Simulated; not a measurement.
Born–Oppenheimer molecular dynamics of BFH3N (6 atoms, charge 0, multiplicity 1). It starts from a relaxed structure.

The calculation used RKS r2SCAN/def2-SVP.

```json
{
  "ensemble": "NVE (velocity Verlet)",
  "time step": "0.5 fs",
  "steps asked": "150",
  "starting velocities drawn for": "3000 K",
  "masses": "H 2.014 u",
  "seed": "363545"
}
```

First frame:

```xyz
6
Properties=species:S:1:pos:R:3
B -0.070 -0.016 -0.033
H 0.002 -0.451 1.092
F 1.034 0.466 -0.619
N -1.274 -0.003 -0.737
H -2.140 -0.353 -0.348
H -1.353 0.357 -1.681
```

(1) What does the run give?

(2) What happens to the structure?

(3) How do temperature and energy run in time?

Answers

(1) All steps were run.

```
steps done                                               : 150
time covered                                             : 75 fs
mean temperature over the second half                    : 1507 K
spread of the potential energy over the second half      : 43.8 meV per atom
mean potential energy of the second half above the start : 129.0 meV per atom
```

The conserved energy stayed within 0.68 meV per atom of its start (net change 0.55 meV per atom), so the integration is sound. Over the second half the temperature averaged 0.50 of the 3000 K drawn at the start: a run that starts near a minimum puts about half its kinetic energy into the potential. A run of 0.075 ps of so small a system gives no equilibrium averages.

(2) The same pairs are bonded in the first frame and the last. Pairs count as bonded within 1.25 times the sum of covalent radii (0.12 Å more for H–H). The details hang on the random start.

(3) 
```
time (fs)  T (K)  potential energy less start (eV)  conserved less start (meV/atom)
      0.0   3000                             0.000                             0.00
      3.5   2117                             0.459                             0.43
      7.0   1150                             0.959                             0.44
     10.5    722                             1.181                             0.51
     14.0   1089                             0.990                             0.24
     17.5   1442                             0.807                             0.20
     21.0   1549                             0.752                             0.40
     24.5   1628                             0.711                             0.30
     28.0   1385                             0.839                             0.59
     31.5   1609                             0.721                             0.18
     35.0   1209                             0.929                             0.50
     38.5   1471                             0.792                             0.22
     42.0   1960                             0.539                             0.24
     45.5   2001                             0.519                             0.34
     49.0   1683                             0.683                             0.46
     52.5   1783                             0.630                             0.03
     56.0   1166                             0.949                             0.20
     59.5    574                             1.257                             0.47
     63.0    689                             1.198                             0.50
     66.5   1517                             0.768                             0.24
     70.0   2184                             0.422                            -0.01
     73.5   1643                             0.704                             0.46
```

The run took 3.6 min on 1 thread of Arm Neoverse V2 (shared host), peak memory 0.1 GiB.
